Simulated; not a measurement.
# Worked example: the step energy

An elementary step of C₂H₄OS, closed shell (C₂H₄OS ([CH3][C]([O])[SH]) → C₂H₄OS (C=C(O)S); H–C broken or loosened, H–O formed or tightened). “Start” and “end” are the PBE0-D4/def2-TZVP structures reached by relaxing down either side of its saddle point, with the molecules still in contact.

Computed with an electronic-structure code (basis: def2-TZVPP and def2-QZVPP); correlated methods freeze the cores.

Energies in eV:

| quantity | end | start |
| --- | --- | --- |
| Hartree–Fock, triple zeta (X = 3) | -14979.92344 | -14980.81913 |
| Hartree–Fock, quadruple zeta (X = 4) | -14980.42306 | -14981.32232 |
| MP2 correlation, X = 3 | -20.12267 | -20.08923 |
| MP2 correlation, X = 4 | -21.65258 | -21.60109 |
| CCSD(T) correlation, X = 3 | -21.91518 | -21.87543 |

(1) Work out the step energy at the basis limit: extrapolate Hartree–Fock as E(X) = E∞ + A exp(−7.88 √X) and the MP2 correlation as E(X) = E∞ + B X^−2.97 (the exponents that Neese and Valeev fitted for def2-TZVPP and QZVPP), then add CCSD(T) − MP2 in triple zeta.

T1 diagnostic: at most 0.019.

Results:

(1) Each step is linear, so take the differences first (end − start): Hartree–Fock 0.89569 (X = 3) and 0.89926 (X = 4); MP2 correlation -0.03344 and -0.05149; CCSD(T) correlation -0.03975.
Two points give E∞ = E(4) + w [E(4) − E(3)], with w = 1/(exp(7.88 (2 − √3)) − 1) = 0.1377 for Hartree–Fock and w = 1/((4/3)^2.97 − 1) = 0.7407 for the correlation.
Hartree–Fock: 0.89926 + 0.1377 × 0.00357 = 0.8998 eV.
MP2 correlation: -0.05149 + 0.7407 × (-0.01805) = -0.0649 eV.
CCSD(T) − MP2: -0.03975 − (-0.03344) = -0.0063 eV.
Sum: 0.8998 + (-0.0649) + (-0.0063) = 0.8286 eV, or 19.11 kcal/mol. Plain CCSD(T) in triple zeta gives 0.8559 eV, so the larger basis shifts the result by -0.0273 eV.

Labels in which every atom is bracketed show which atoms are joined, not bond orders.

For scale, one of the runs: CCSD(T)/def2-TZVPP, 191 basis functions, launched by `dft run in.yaml --threads 2 --pin off --events-out ev --progress --plain --max-ram 4352MiB`. The run took 110 s on 2 CPU threads of an Arm Neoverse N1 (shared host), with 2.1 GiB of host memory at its peak.
